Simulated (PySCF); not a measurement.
# Spin-orbit coupling and the electron affinity along the halogens

Two-component X2C-1e calculated with PySCF 2.14: MP2 on generalised Hartree-Fock spinors (GMP2), with spin-orbit coupling off and on (screened by Boettger's factors); no Breit or QED terms. Values in eV; the references (photodetachment measurements) lie between the lowest levels. Elements whose determinants are no pure J levels are left out.

```tsv
element	configurations	spin-free	with spin-orbit	shift	reference
F (x2c-TZVPall-2c with one added diffuse shell each of s, p, d type, 1s2 frozen)	[Ne] → [He] 2s2 2p5	3.586	3.567	-0.018	3.401
Cl (x2c-TZVPall-2c with one added diffuse shell each of s, p type, [Ne] frozen)	[Ar] → [Ne] 3s2 3p5	3.503	3.464	-0.038	3.613
Br (x2c-TZVPall-2c with one added diffuse shell each of s, p, d type, [Ne] frozen)	[Kr] → [Ar] 3d10 4s2 4p5	3.404	3.255	-0.150	3.364
I (x2c-TZVPall-2c with one added diffuse shell each of s, p, d, f type, [Ar] 3d10 frozen)	[Xe] → [Kr] 4d10 5s2 5p5	3.269	2.974	-0.295	3.059
At (x2c-TZVPall-2c with one added diffuse shell each of s, p, d, f type, [Kr] 4d10 4f14 frozen)	[Rn] → [Xe] 4f14 5d10 6s2 6p5	3.069	2.337	-0.732	2.416
```

The largest shift is at At, -0.732 eV, where spin-orbit coupling lowers the species with fewer electrons by more than the one with more (starting occupations closed and 6p1/2^2 6p3/2^3).

What remains against the references is mostly the basis and correlation beyond MP2.
